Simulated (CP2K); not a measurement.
# PBE0-D4/DZVP-MOLOPT-PBE0-GTH (core potential, admm exchange DEFAULT, admm type ADMM2, ngrids 4) run of CH4BN (SMILES [BH3-][N+]#C), part 2 of 2

CP2K 2026.2. Earlier steps stand in the parts before.

### Step 3. The distorted shape, same level

The input, qs.inp:

```
&GLOBAL
    PROJECT_NAME qs
    RUN_TYPE ENERGY_FORCE
    PRINT_LEVEL MEDIUM
&END GLOBAL

&FORCE_EVAL
    METHOD QS
    &DFT
        BASIS_SET_FILE_NAME BASIS_MOLOPT_UZH
        BASIS_SET_FILE_NAME BASIS_ADMM_UZH
        POTENTIAL_FILE_NAME POTENTIAL_UZH
        &QS
            METHOD GAPW
            EPS_DEFAULT 1.0E-10
        &END QS
        &MGRID
            CUTOFF 320
            REL_CUTOFF 50
            NGRIDS 4
        &END MGRID
        &POISSON
            PERIODIC NONE
            POISSON_SOLVER WAVELET
        &END POISSON
        &SCF
            SCF_GUESS ATOMIC
            EPS_SCF 1.0E-06
            MAX_SCF 80
            ADDED_MOS 10
            &DIAGONALIZATION
                ALGORITHM STANDARD
            &END DIAGONALIZATION
            &MIXING
                METHOD DIRECT_P_MIXING
                ALPHA 0.4
            &END MIXING
        &END SCF
        &XC
            &XC_FUNCTIONAL
                &HYB_GGA_XC_PBEH
                &END HYB_GGA_XC_PBEH
            &END XC_FUNCTIONAL
            &HF
                FRACTION 0.25
                &SCREENING
                    EPS_SCHWARZ 1.0E-09
                &END SCREENING
                &MEMORY
                    MAX_MEMORY 1050
                &END MEMORY
            &END HF
            &VDW_POTENTIAL
                POTENTIAL_TYPE PAIR_POTENTIAL
                &PAIR_POTENTIAL
                    TYPE DFTD4
                    REFERENCE_FUNCTIONAL PBE0
                &END PAIR_POTENTIAL
            &END VDW_POTENTIAL
        &END XC
        &AUXILIARY_DENSITY_MATRIX_METHOD
            ADMM_TYPE ADMM2
            EXCH_CORRECTION_FUNC DEFAULT
        &END AUXILIARY_DENSITY_MATRIX_METHOD
        &LOCALIZE
            METHOD JACOBI
            OPERATOR BERRY
            EPS_LOCALIZATION 1.0E-5
            &PRINT
                &WANNIER_CENTERS
                    IONS+CENTERS T
                    FILENAME =centres.xyz
                &END WANNIER_CENTERS
                &WANNIER_SPREADS
                    FILENAME =spreads.txt
                &END WANNIER_SPREADS
            &END PRINT
        &END LOCALIZE
        &PRINT
            &MOMENTS
                PERIODIC F
                REFERENCE COM
                MAX_MOMENT 2
            &END MOMENTS
            &MO ON
                ENERGIES T
                OCCUPATION_NUMBERS T
                NDIGITS 6
                &EACH
                    QS_SCF 0
                &END EACH
                ADD_LAST NUMERIC
            &END MO
            &HIRSHFELD OFF
            &END HIRSHFELD
            &E_DENSITY_CUBE
                STRIDE 2 2 2
            &END E_DENSITY_CUBE
            &ELF_CUBE
                STRIDE 2 2 2
            &END ELF_CUBE
            &V_HARTREE_CUBE
                STRIDE 2 2 2
            &END V_HARTREE_CUBE
            &OVERLAP_CONDITION ON
            &END OVERLAP_CONDITION
            &KINETIC_ENERGY ON
            &END KINETIC_ENERGY
        &END PRINT
    &END DFT
    &SUBSYS
        &CELL
            ABC 10.8 10.8 10.8
            PERIODIC NONE
        &END CELL
        &COORD
            UNIT bohr
            B     -1.7787425     1.6178229    -0.7092312
            N      0.1532568    -0.1522647     0.0643660
            C      1.6935915    -1.5533076     0.6793584
            H     -3.5190291     0.3692241    -1.4025150
            H     -0.8671008     2.8405324    -2.3655006
            H     -2.2559173     2.8416095     1.1191733
            H      3.6033109    -3.2790906     1.4365320
        &END COORD
        &TOPOLOGY
            &CENTER_COORDINATES
            &END CENTER_COORDINATES
        &END TOPOLOGY
        &KIND B
            BASIS_SET ORB DZVP-MOLOPT-PBE0-GTH-q3
            BASIS_SET AUX_FIT admm-dzp-q3
            POTENTIAL GTH-PBE0-q3
        &END KIND
        &KIND N
            BASIS_SET ORB DZVP-MOLOPT-PBE0-GTH-q5
            BASIS_SET AUX_FIT admm-dzp-q5
            POTENTIAL GTH-PBE0-q5
        &END KIND
        &KIND C
            BASIS_SET ORB DZVP-MOLOPT-PBE0-GTH-q4
            BASIS_SET AUX_FIT admm-dzp-q4
            POTENTIAL GTH-PBE0-q4
        &END KIND
        &KIND H
            BASIS_SET ORB DZVP-MOLOPT-PBE0-GTH-q1
            BASIS_SET AUX_FIT admm-dzp-q1
            POTENTIAL GTH-PBE0-q1
        &END KIND
    &END SUBSYS
    &PRINT
        &FORCES ON
        &END FORCES
    &END PRINT
&END FORCE_EVAL
```

On the command line:

```console
$ OMP_NUM_THREADS=1 cp2k.psmp qs.inp > qs.out
```

Output:

```text
CP2K| version string:                                       CP2K version 2026.2
 CP2K| Input file name                                                    qs.inp

 GLOBAL| Basis set file name                                    BASIS_MOLOPT_UZH
 GLOBAL| Potential file name                                       POTENTIAL_UZH
 GLOBAL| Coordinate file name                                      __STD_INPUT__
 GLOBAL| Method name                                                        CP2K
 GLOBAL| Project name                                                         qs
 GLOBAL| Run type                                                   ENERGY_FORCE
 GLOBAL| FFT library                                                       FFTW3
 GLOBAL| Diagonalization library                                       ScaLAPACK
 GLOBAL| Global print level                                               MEDIUM
 GLOBAL| Total number of message passing processes                             1
 GLOBAL| Number of threads for this process                                    1
 GLOBAL| CPU model name                                                  UNKNOWN

 CELL| Volume [angstrom^3]:                                          1259.712000
 CELL| Vector a [angstrom]:      10.800     0.000     0.000   |a| =    10.800000
 CELL| Vector b [angstrom]:       0.000    10.800     0.000   |b| =    10.800000
 CELL| Vector c [angstrom]:       0.000     0.000    10.800   |c| =    10.800000
 CELL| Angle (b,c), alpha [degree]:                                    90.000000
 CELL| Angle (a,c), beta  [degree]:                                    90.000000
 CELL| Angle (a,b), gamma [degree]:                                    90.000000
 CELL| Numerically orthorhombic:                                             YES
 CELL| Periodicity                                                          NONE

 GENERATE|  Preliminary Number of Bonds generated:                             0
 GENERATE|  Achieved consistency in connectivity generation.

 DFT| Spin restricted Kohn-Sham (RKS) calculation                            RKS
 DFT| Multiplicity                                                             1
 DFT| Number of spin states                                                    1
 DFT| Charge                                                                   0
 DFT| Self-interaction correction (SIC)                                       NO
 DFT| Cutoffs: density                                              1.000000E-10
 DFT|          gradient                                             1.000000E-10
 DFT|          tau                                                  1.000000E-10
 DFT|          cutoff_smoothing_range                               0.000000E+00
 DFT| XC density smoothing                                                  NONE
 DFT| XC derivatives                                                          PW

 FUNCTIONAL| HYB_GGA_XC_PBEH:
 FUNCTIONAL| {scale=1.000, spin-unpolarized}

 vdW POTENTIAL|                                                   Pair Potential
 vdW POTENTIAL|          DFT-D4(Version 4.0)
 vdW POTENTIAL|          see
 vdW POTENTIAL|          E. Caldeweyher et al, PCCP 22: 8499 (2020)
 vdW POTENTIAL|          E. Caldeweyher et al, JCP 150: 154122 (2019)
 vdW POTENTIAL|          E. Caldeweyher et al, JCP 147: 034112 (2017)

 QS| Method:                                                                GAPW
 QS| Density plane wave grid type                        NON-SPHERICAL FULLSPACE
 QS| Number of grid levels:                                                    4
 QS| Density cutoff [a.u.]:                                                160.0
 QS| Multi grid cutoff [a.u.]: 1) grid level                               160.0
 QS|                           2) grid level                                53.3
 QS|                           3) grid level                                17.8
 QS|                           4) grid level                                 5.9
 QS| Grid level progression factor:                                          3.0
 QS| Relative density cutoff [a.u.]:                                        25.0
 QS| Interaction thresholds: eps_pgf_orb:                                1.0E-05
 QS|                         eps_filter_matrix:                          0.0E+00
 QS|                         eps_core_charge:                            1.0E-12
 QS|                         eps_rho_gspace:                             1.0E-10
 QS|                         eps_rho_rspace:                             1.0E-10
 QS|                         eps_gvg_rspace:                             1.0E-05
 QS|                         eps_ppl:                                    1.0E-02
 QS|                         eps_ppnl:                                   1.0E-07
 QS| GAPW|      One center basis from orbital basis primitives
 QS| GAPW|                   eps_fit:                                    1.0E-04
 QS| GAPW|                   eps_iso:                                    1.0E-12
 QS| GAPW|                   eps_svd:                                    1.0E-08
 QS| GAPW|                   eps_cpc:                                    1.0E-10
 QS| GAPW|   atom-r-grid: quadrature:                                     GC_LOG
 QS| GAPW|      atom-s-grid:  max l :                                          4
 QS| GAPW|      max_l_rho0 :                                                   2
 QS| GAPW|      At least one kind is NOT PAW, i.e. it has only soft AO
 QS| GAPW|      The NOT PAW atoms are treated fully GPW

[... 268 lines left out ...]
  Step     Update method      Time    Convergence         Total energy    Change
[... 18 lines left out ...]
  *** SCF run converged in    15 steps ***
[... 10 lines left out ...]
  Core Hamiltonian energy:                                     15.16501883504876
  Hartree energy:                                              32.50553993265478
  Exchange-correlation energy:                                 -4.93977063737397
  Hartree-Fock Exchange energy:                                -1.40937912759017
  Dispersion energy:                                           -0.00257579259290
[... 4 lines left out ...]
  Total energy:                                               -20.68825966936018
[... 17 lines left out ...]
 Soft electronic charge (R-space) :      -15.8462364456
 Hard electronic charge (R-space) :       -0.1537630269
 Total electronic charge (R-space):      -15.9999994724

 !-----------------------------------------------------------------------------!
                     Mulliken Population Analysis

 #  Atom  Element  Kind  Atomic population                           Net charge
       1     B        1          3.466322                             -0.466322
       2     N        2          4.888882                              0.111118
       3     C        3          3.925415                              0.074585
       4     H        4          0.978221                              0.021779
       5     H        4          0.978179                              0.021821
       6     H        4          0.978172                              0.021828
       7     H        4          0.784807                              0.215193
 # Total charge                             16.000000                  0.000000

 !-----------------------------------------------------------------------------!
  Electronic kinetic energy:                                  15.84243743151415

 ELECTRIC/MAGNETIC MOMENTS
  Reference Point [Bohr]             10.16715241     10.41091549     10.67320733
  Charges
    Electronic=    -16.00000000    Core=    16.00000000    Total=     0.00000000
  Dipoles are based on the traditional operator.
  Dipole moment [Debye]
    X=  0.4237945E+01 Y= -0.3857085E+01 Z=  0.1689496E+01  Total=      5.9742513
  Quadrupole moment [Debye*Angstrom]
                XX= -0.17188674E+02         XY= -0.34532933E+01         XZ=  0.15157031E+01
                YY= -0.17879749E+02         YZ= -0.13721386E+01         ZZ= -0.20401331E+02

 LOCALIZE| The spread relative to a set of orbitals is computed
 LOCALIZE| Orbitals to be localized: All orbitals
 LOCALIZE| If fractional occupation, fully occupied MOs are those
           within occupation tolerance of       0.00000001
 LOCALIZE| Spread defined by the Berry phase operator
 LOCALIZE| Optimal unitary transformation generated by Jacobi algorithm

 LOCALIZATION| Spin    1 The first      8 occupied orbitals are localized,
               with energies from    -1.024492 to    -0.290109 [a.u.].

 LOCALIZATION| Computing localization properties for OCCUPIED ORBITALS. Spin:  1
    Spread Functional     sum_in -w_i ln(|z_in|^2)    sum_in w_i(1-|z_in|^2)
                          sum_in w_i(1-|z_in|^2)/n
    Initial Spread (Berry) :                47.2242499438       42.3529164981
                                             5.2941145623
    Localization by iterative Jacobi rotation
   Iteration:    100         Tolerance:  0.6782E-01        Time:   0.000
   Iteration:    200         Tolerance:  0.1069E+00        Time:   0.000
   Iteration:    300         Tolerance:  0.1218E+00        Time:   0.000
   Iteration:    400         Tolerance:  0.9268E-01        Time:   0.000
   Iteration:    500         Tolerance:  0.5427E-01        Time:   0.000
   Iteration:    600         Tolerance:  0.2866E-01        Time:   0.000
   Iteration:    700         Tolerance:  0.1466E-01        Time:   0.000
   Iteration:    800         Tolerance:  0.7422E-02        Time:   0.000
   Iteration:    900         Tolerance:  0.3746E-02        Time:   0.000
   Iteration:   1000         Tolerance:  0.1889E-02        Time:   0.000
   Iteration:   1100         Tolerance:  0.9521E-03        Time:   0.000
   Iteration:   1200         Tolerance:  0.4798E-03        Time:   0.000
   Iteration:   1300         Tolerance:  0.2418E-03        Time:   0.000
   Iteration:   1400         Tolerance:  0.1218E-03        Time:   0.000
   Iteration:   1500         Tolerance:  0.6137E-04        Time:   0.000
   Iteration:   1600         Tolerance:  0.3092E-04        Time:   0.000
   Iteration:   1700         Tolerance:  0.1558E-04        Time:   0.000
    Localization  for spin   1 converged in   1765 iterations
    Spread Functional     sum_in -w_i ln(|z_in|^2)    sum_in w_i(1-|z_in|^2)
                          sum_in w_i(1-|z_in|^2)/n
    Total Spread (Berry) :                  23.4533721764       22.3525505268
                                             2.7940688159

 *** WARNING in qs_scf_post_gpw.F:1989 :: ELF not implemented for GAPW ***
 *** calculations!                                                     ***

 ENERGY| Total FORCE_EVAL ( QS ) energy [hartree]            -20.688259669361933

 FORCES| Atomic forces [hartree/bohr]
 FORCES|   Atom     x               y               z               |f|
 FORCES|      1 -2.12777153E-02  1.93401821E-02 -8.43511706E-03   2.99655638E-02
 FORCES|      2  1.58045786E-02 -1.42670827E-02  6.20961424E-03   2.21786759E-02
 FORCES|      3  9.24756219E-02 -8.37093917E-02  3.67009937E-02   1.30022944E-01
[... 4 lines of this table left out ...]
 FORCES| Sum    -4.06686603E-05  3.45671710E-05  3.88296403E-05
 FORCES| Total atomic force                                       6.60043196E-05

 MEMORY| Estimated peak process memory [MiB]                                 910

 -------------------------------------------------------------------------------
 ----                             MULTIGRID INFO                            ----
 -------------------------------------------------------------------------------
 count for grid        1:          20185          cutoff [a.u.]          160.00
 count for grid        2:          10437          cutoff [a.u.]           53.33
 count for grid        3:           5410          cutoff [a.u.]           17.78
 count for grid        4:           1021          cutoff [a.u.]            5.93
 total gridlevel count  :          37053

 -------------------------------------------------------------------------------
 -                                                                             -
 -                                T I M I N G                                  -
 -                                                                             -
 -------------------------------------------------------------------------------
 SUBROUTINE                       CALLS  ASD         SELF TIME        TOTAL TIME
                                MAXIMUM       AVERAGE  MAXIMUM  AVERAGE  MAXIMUM
 CP2K                                 1  1.0    0.041    0.041   39.008   39.008
 qs_forces                            1  2.0    0.000    0.000   38.355   38.355
 rebuild_ks_matrix                   16  6.8    0.000    0.000   36.181   36.181
 qs_ks_build_kohn_sham_matrix        16  7.8    0.002    0.002   36.181   36.181
 qs_energies                          1  3.0    0.000    0.000   35.534   35.534
 scf_env_do_scf                       1  4.0    0.000    0.000   34.944   34.944
 scf_env_do_scf_inner_loop           15  5.0    0.001    0.001   34.944   34.944
 qs_ks_update_qs_env                 15  6.0    0.000    0.000   33.366   33.366
 qs_vxc_create                       32  8.8    0.001    0.001   24.313   24.313
 xc_vxc_pw_create                    32  9.8    0.238    0.238   24.313   24.313
 xc_rho_set_and_dset_create          32 10.8    0.156    0.156   18.458   18.458
 xc_functional_eval                 496 10.9    0.001    0.001   15.293   15.293
 fft_wrap_pw1pw2                    577 11.5    0.008    0.008   14.368   14.368
 fft_wrap_pw1pw2_160                385 12.7    0.136    0.136   13.862   13.862
 fft3d_s                            578 13.5    8.801    8.801    8.810    8.810
 -------------------------------------------------------------------------------

 -------------------------------------------------------------------------------
```

Wall time 39 s (1 thread of Arm Neoverse V2, shared host); peak memory 0.93 GiB.

Atomic charges (e):

```csv
atom,Mulliken
B1,-0.466
N2,+0.111
C3,+0.075
H4,+0.022
H5,+0.022
H6,+0.022
H7,+0.215
```

### Step 4. Outcome

The summary covers parts 1 to 2.

At PBE0-D4/DZVP-MOLOPT-PBE0-GTH (core potential, admm exchange DEFAULT, admm type ADMM2, ngrids 4):

```
                                                         quantity         value
                                        first shape: total energy  -20.73794 Eh
                                       first shape: dipole moment        5.23 D
                                         first shape: HOMO energy      -8.03 eV
                                         first shape: LUMO energy      -1.05 eV
                                       first shape: HOMO–LUMO gap       6.98 eV
                                   first shape: dispersion energy  -6.42 kJ/mol
                            first shape: largest force on an atom    1.424 eV/Å
                                    distorted shape: total energy  -20.68826 Eh
                                   distorted shape: dipole moment        5.97 D
                                     distorted shape: HOMO energy      -7.89 eV
                                     distorted shape: LUMO energy      -1.38 eV
                                   distorted shape: HOMO–LUMO gap       6.52 eV
                               distorted shape: dispersion energy  -6.76 kJ/mol
                        distorted shape: largest force on an atom    6.686 eV/Å
energy change with the C3–H7 bond stretched from 1.052 to 1.420 Å      1.352 eV
```

What this shows: With the C3–H7 bond stretched from 1.052 to 1.420 Å the energy rises by 1.35 eV (130 kJ/mol). The first shape isn't relaxed at this level, so the change isn't measured from a minimum. The largest force (first shape) is 1.42 eV/Å: the shape isn't a stationary point for this species at this level.
